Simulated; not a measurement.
The volume per atom in a series of structures.

Cell A: Ba4Si23 (Pm-3n), 54 atoms in the cell; this is a structure built by hand that this text hasn't matched to a measured one, k-point mesh 4×4×4 on the run's own vectors.
```
Ba4Si23
1.0
   10.39040     0.00000     0.00000
    0.00000    10.39040     0.00000
    0.00000     0.00000    10.39040
Si Ba
46 8
Direct
  0.25000   0.00000   0.50000
  0.75000   0.00000   0.50000
  0.50000   0.25000   0.00000
  0.50000   0.75000   0.00000
  0.00000   0.50000   0.25000
  0.00000   0.50000   0.75000
  0.18499   0.18499   0.18499
  0.81501   0.81501   0.18499
  0.81501   0.18499   0.81501
  0.18499   0.81501   0.81501
  0.68499   0.68499   0.31501
  0.31501   0.31501   0.31501
  0.68499   0.31501   0.68499
  0.31501   0.68499   0.68499
  0.81501   0.81501   0.81501
  0.18499   0.18499   0.81501
  0.18499   0.81501   0.18499
  0.81501   0.18499   0.18499
  0.31501   0.31501   0.68499
  0.68499   0.68499   0.68499
  0.31501   0.68499   0.31501
  0.68499   0.31501   0.31501
  0.00000   0.30666   0.12089
  0.00000   0.69334   0.12089
  0.00000   0.30666   0.87911
  0.00000   0.69334   0.87911
  0.12089   0.00000   0.30666
  0.12089   0.00000   0.69334
  0.87911   0.00000   0.30666
  0.87911   0.00000   0.69334
  0.30666   0.12089   0.00000
  0.69334   0.12089   0.00000
  0.30666   0.87911   0.00000
  0.69334   0.87911   0.00000
  0.80666   0.50000   0.37911
  0.19334   0.50000   0.37911
  0.80666   0.50000   0.62089
  0.19334   0.50000   0.62089
  0.50000   0.62089   0.19334
  0.50000   0.62089   0.80666
  0.50000   0.37911   0.19334
  0.50000   0.37911   0.80666
  0.62089   0.80666   0.50000
  0.62089   0.19334   0.50000
  0.37911   0.80666   0.50000
  0.37911   0.19334   0.50000
  0.00000   0.00000   0.00000
  0.50000   0.50000   0.50000
  0.25000   0.50000   0.00000
  0.75000   0.50000   0.00000
  0.00000   0.25000   0.50000
  0.00000   0.75000   0.50000
  0.50000   0.00000   0.25000
  0.50000   0.00000   0.75000
```

Cell B: BaLi3Si23 (Pm-3n), 54 atoms in the cell; this is a structure built by hand that this text hasn't matched to a measured one, k-point mesh 4×4×4 on the run's own vectors.
```
BaLi3Si23
1.0
   10.25672     0.00000     0.00000
    0.00000    10.25672     0.00000
    0.00000     0.00000    10.25672
Si Ba Li
46 2 6
Cartesian
  2.56418   0.00000   5.12836
  7.69254   0.00000   5.12836
  5.12836   2.56418   0.00000
  5.12836   7.69254   0.00000
  0.00000   5.12836   2.56418
  0.00000   5.12836   7.69254
  1.89991   1.89991   1.89991
  8.35681   8.35681   1.89991
  8.35681   1.89991   8.35681
  1.89991   8.35681   8.35681
  7.02827   7.02827   3.22845
  3.22845   3.22845   3.22845
  7.02827   3.22845   7.02827
  3.22845   7.02827   7.02827
  8.35681   8.35681   8.35681
  1.89991   1.89991   8.35681
  1.89991   8.35681   1.89991
  8.35681   1.89991   1.89991
  3.22845   3.22845   7.02827
  7.02827   7.02827   7.02827
  3.22845   7.02827   3.22845
  7.02827   3.22845   3.22845
  0.00000   3.18369   1.19542
  0.00000   7.07303   1.19542
  0.00000   3.18369   9.06130
  0.00000   7.07303   9.06130
  1.19542   0.00000   3.18369
  1.19542   0.00000   7.07303
  9.06130   0.00000   3.18369
  9.06130   0.00000   7.07303
  3.18369   1.19542   0.00000
  7.07303   1.19542   0.00000
  3.18369   9.06130   0.00000
  7.07303   9.06130   0.00000
  8.31205   5.12836   3.93294
  1.94467   5.12836   3.93294
  8.31205   5.12836   6.32378
  1.94467   5.12836   6.32378
  5.12836   6.32378   1.94467
  5.12836   6.32378   8.31205
  5.12836   3.93294   1.94467
  5.12836   3.93294   8.31205
  6.32378   8.31205   5.12836
  6.32378   1.94467   5.12836
  3.93294   8.31205   5.12836
  3.93294   1.94467   5.12836
  0.00000   0.00000   0.00000
  5.12836   5.12836   5.12836
  2.56418   5.12836   0.00000
  7.69254   5.12836   0.00000
  0.00000   2.56418   5.12836
  0.00000   7.69254   5.12836
  5.12836   0.00000   2.56418
  5.12836   0.00000   7.69254
```

Computed with an electronic-structure code (plane waves, PAW), the program's default PAW set. Each column's cells are at rest at that level. Cells are local rest points, mostly with their start's symmetry. Larger cells are relaxed from a start prepared with the learned potential CHGNet, on a coarser mesh till forces fall under 0.03 eV/Å, which some starts already meet. The meshes named are those of the closing points.

Values (Å³):

| system | PBE | r2SCAN (own geometry) |
|---|---|---|
| A | 20.77 | 20.56 |
| B | 19.98 | 19.80 |

With PBE the value of A exceeds that of B by 0.79 Å³. With r2SCAN (own geometry) the value of A exceeds that of B by 0.76 Å³.

The program is a code for electronic structure.
